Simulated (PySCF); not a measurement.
# C4H4N2 (pyrimidine): levels of theory compared

We compute a comparison of 4 runs (HF/def2-SVP, B3LYP/6-31G*, PBE0/def2-SVP, MP2/6-311G**) of C4H4N2 (pyrimidine). Input form: a Python script.

The results are computed with PySCF 2.14.0.

**1. The molecule**

C4H4N2 has 10 atoms, charge 0, and is taken as a singlet. As SMILES, `c1cncnc1`. Geometry: relaxed at PBE0-D4/def2-TZVP.

Bond lengths: C1–C2 1.384 Å, C2–N3 1.328 Å, N3–C4 1.327 Å, C4–N5 1.327 Å, C1–C6 1.384 Å, N5–C6 1.328 Å, C1–H7 1.083 Å, C2–H8 1.087 Å, C4–H9 1.087 Å, C6–H10 1.087 Å. Some angles: C1–C2–N3 122.3°, C2–C1–C6 116.4°, C2–N3–C4 115.9°, N3–C4–N5 127.1°, C4–N5–C6 115.9°, C1–C6–N5 122.3°, C1–C2–H8 121.1°, N3–C2–H8 116.6°, C2–C1–H7 121.8°, C6–C1–H7 121.8°. A long bond or contact: C1–C4 2.648 Å.

**2. Energy and gradient at HF/def2-SVP (run 1)**

calc.py

```python
from pyscf import gto, scf

mol = gto.M(
    atom='''
C      1.346676    -0.681813    -1.521059
C     -0.264826    -2.320886    -0.272272
N     -1.849362    -1.542999     1.511762
C     -1.797696     0.910149     2.030511
N     -0.343042     2.653005     0.964535
C      1.226659     1.833923    -0.814151
H      2.632294    -1.332692    -2.973144
H     -0.290167    -4.326679    -0.713485
H     -3.088266     1.563559     3.488208
H      2.427731     3.244452    -1.700924
''',
    basis='def2-svp',
    max_memory=1860,
    unit='bohr',
    spin=0,
    verbose=3,
)

hf = scf.RHF(mol)
hf.conv_tol = 1e-10
hf.kernel()
if not hf.converged:
    hf = hf.newton().run(hf.mo_coeff, hf.mo_occ)

energy = hf.e_tot
print('E(%s) = %.9f' % ('HF', energy))
grad = hf.nuc_grad_method().kernel()
dip = hf.dip_moment()
pop, q = hf.mulliken_pop()
```

On the command line:

```
OMP_NUM_THREADS=1 python calc.py
```

Log:

```text
converged SCF energy = -262.492216183107
[... 9 lines left out ...]
Dipole moment(X, Y, Z, Debye):  1.51961, -0.76937, -1.71638
[... 115 lines left out ...]
charge of    9H =      0.06392
```

It took 17 s on 1 thread of Intel Xeon at 2.70GHz, shared host; peak memory 0.23 GiB.

**3. Energy and gradient at B3LYP/6-31G(d) (spherical functions) (run 2)**

geometry.xyz

```xyz
10
C4H4N2
C      0.712630    -0.360800    -0.804910
C     -0.140140    -1.228160    -0.144080
N     -0.978640    -0.816520     0.799990
C     -0.951300     0.481630     1.074500
N     -0.181530     1.403910     0.510410
C      0.649120     0.970470    -0.430830
H      1.392950    -0.705230    -1.573320
H     -0.153550    -2.289580    -0.377560
H     -1.634240     0.827400     1.845880
H      1.284700     1.716890    -0.900090
```

calc.py

```python
from pyscf import gto, dft

mol = gto.M(
    atom='geometry.xyz',
    basis='6-31g*',
    max_memory=1860,
    charge=0,
    verbose=4,
)

myscf = dft.RKS(mol)
myscf.xc = 'b3lyp'
myscf.grids.level = 5
myscf.conv_tol = 1e-10
myscf.kernel()
if not myscf.converged:
    myscf = myscf.newton().run(myscf.mo_coeff, myscf.mo_occ)

energy = myscf.e_tot
print('E(%s) = %.9f' % ('B3LYP', energy))
grad = myscf.nuc_grad_method().kernel()
dip = myscf.dip_moment()
pop, q = myscf.mulliken_pop()
```

On the command line:

```
OMP_NUM_THREADS=1 python calc.py
```

Log:

```text
PySCF version 2.14.0

[... 80 lines left out ...]
converged SCF energy = -264.317233992695
[... 13 lines left out ...]
Dipole moment(X, Y, Z, Debye):  1.42489, -0.72141, -1.60939
[... 103 lines left out ...]
charge of    9H =      0.15322
```

It took 47 s on 1 thread of Intel Xeon at 2.70GHz, shared host; peak memory 0.94 GiB.

Run 3 isn't shown in full; the table further down has it.

**4. Energy and gradient at MP2/6-311G(d,p) (run 4)**

input.py

```python
import pyscf.grad
from pyscf import gto, mp

molecule = gto.Mole()
molecule.atom = '''
C    0.712630  -0.360800  -0.804910
C   -0.140140  -1.228160  -0.144080
N   -0.978640  -0.816520   0.799990
C   -0.951300   0.481630   1.074500
N   -0.181530   1.403910   0.510410
C    0.649120   0.970470  -0.430830
H    1.392950  -0.705230  -1.573320
H   -0.153550  -2.289580  -0.377560
H   -1.634240   0.827400   1.845880
H    1.284700   1.716890  -0.900090
'''
molecule.basis = '6-311g**'
molecule.verbose = 4
molecule.max_memory = 1860
molecule.spin = 0
molecule.build()

hf = molecule.RHF()
hf.conv_tol = 1e-10
hf.kernel()
if not hf.converged:
    hf = hf.newton().run(hf.mo_coeff, hf.mo_occ)

pt = mp.MP2(hf, frozen=6).run()
etot = pt.e_tot
print('Final energy', etot)
grad = pt.Gradients().kernel()
dip = hf.dip_moment()
pop, q = hf.mulliken_pop()
```

On the command line:

```
OMP_NUM_THREADS=1 python input.py
```

Log:

```text
PySCF version 2.14.0

[... 70 lines left out ...]
converged SCF energy = -262.749927236272
[... 8 lines left out ...]
Final energy -263.62463253594353
[... 8 lines left out ...]
Dipole moment(X, Y, Z, Debye):  1.50063, -0.75976, -1.69494
[... 143 lines left out ...]
charge of    9H =      0.12477
```

Run time: 68 s. Hardware: 1 thread of Intel Xeon at 2.70GHz, shared host; peak memory 1.5 GiB.

**5. The series**

```csv
run,level,integration grid,frozen core orbitals,energy (Eh),dipole moment (D) of the reference,HOMO energy (eV),LUMO energy (eV),wall time
1,HF/def2-SVP,–,–,-262.492216,2.42,-10.43,2.73,17 s
2,B3LYP/6-31G* (spherical functions),5,–,-264.317234,2.27,-6.89,-1.09,47 s
3,PBE0/def2-SVP,5,–,-263.822033,2.28,-7.33,-1.17,65 s
4,MP2/6-311G**,–,6,-263.624633,2.39,-10.32,2.75,68 s
```

**6. Summary of results**

| quantity | value |
| --- | --- |
| run 4: total energy | -263.62463 Eh |
| run 4: dipole moment (Hartree–Fock density) | 2.39 D |
| run 4: HOMO energy (Hartree–Fock orbitals) | -10.32 eV |
| run 4: LUMO energy (Hartree–Fock orbitals) | 2.75 eV |
| run 4: HOMO–LUMO gap (Hartree–Fock orbitals) | 13.07 eV |
| run 4: correlation energy (6 core orbitals frozen) | -874.7 mEh |
| run 4: largest force on an atom | 0.816 eV/Å |

**Reading.** Over runs 1, 2, 3 the dipole moment (its size) runs from 2.27 D (B3LYP/6-31G*) to 2.42 D (HF/def2-SVP). The two ends differ in method and basis. Over runs 1, 2, 3 the HOMO–LUMO gap runs from 5.80 eV (B3LYP/6-31G*) to 13.15 eV (HF/def2-SVP). Totals of different functionals can't be ranked against each other. All runs together took 3.3 min, the longest 68 s.
